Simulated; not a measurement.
**Structure relaxation of NbTl**

Method: DFT PBE, scalar-relativistic, plane waves, PAW. Cutoff 420 eV, Γ-centred k mesh, Gaussian smearing, no spin polarisation in the final step.

NbTl was placed on the CoSn structure type (P6/mmm, No. 191), with Nb in place of Co, Tl in place of Sn, at a guessed volume.

```
CELL_PARAMETERS angstrom
5.68971 0.00000 0.00000
-2.84486 4.92744 0.00000
0.00000 0.00000 4.59056
ATOMIC_POSITIONS crystal
Nb 0.50000 0.00000 0.00000
Nb 0.50000 0.50000 0.00000
Nb 0.00000 0.50000 0.00000
Tl 0.00000 0.00000 0.00000
Tl 0.33333 0.66667 0.50000
Tl 0.66667 0.33333 0.50000
```

Cell and atoms relax at zero pressure; the relaxation can't lower the symmetry of the start. After a coarse first stage the cell is made exact in the group found at 0.06 Å.

Formation energies are uncorrected and refer to the elements' standard structures at the same level.

Problem. Describe the relaxed structure.

Solution. It keeps P6/mmm (No. 191). The result has the CoSn (Nb on Co sites) structure. Conventional cell: a = 5.785 Å, c = 5.090 Å. Around Nb lie 4 Nb at 2.89 Å and 6 Tl at 2.89–3.04 Å; around Tl on Wyckoff site a (1 atom of the primitive cell) lie 6 Nb at 2.89 Å; Tl on Wyckoff site d (2 atoms of the primitive cell) is coordinated by 6 Nb at 3.04 Å and 3 Tl at 3.34 Å.

```cif
data_structure
_symmetry_space_group_name_H-M 'P6/mmm'
_symmetry_Int_Tables_number 191
_cell_length_a 5.7848
_cell_length_b 5.7848
_cell_length_c 5.0899
_cell_angle_alpha 90.000
_cell_angle_beta 90.000
_cell_angle_gamma 120.000
_cell_volume 147.51
loop_
_atom_site_label
_atom_site_type_symbol
_atom_site_symmetry_multiplicity
_atom_site_Wyckoff_symbol
_atom_site_fract_x
_atom_site_fract_y
_atom_site_fract_z
_atom_site_occupancy
Nb1 Nb 3 f 0.50000 0.00000 0.00000 1
Tl1 Tl 1 a 0.00000 0.00000 0.00000 1
Tl2 Tl 2 d 0.33333 0.66667 0.50000 1
```

Problem. What are its volume, energy, density and gap?

Solution. The volume per atom is 24.58 Å³. The density is 10.04 g/cm³ and the energy over the elements is 0.44 eV/atom. The gap on the 6×6×8 mesh is 0 eV (a metal).

The final run used a 6×6×8 mesh on its 6-atom cell and 0.10 eV smearing. For metals, differences of a few meV/atom aren't resolved. Spin–orbit coupling is left out. A structure relaxed within its symmetry needn't be a true minimum.

Cost: 3 runs of about 1.5 core-minutes in all, on Arm Neoverse V2 (shared hosts).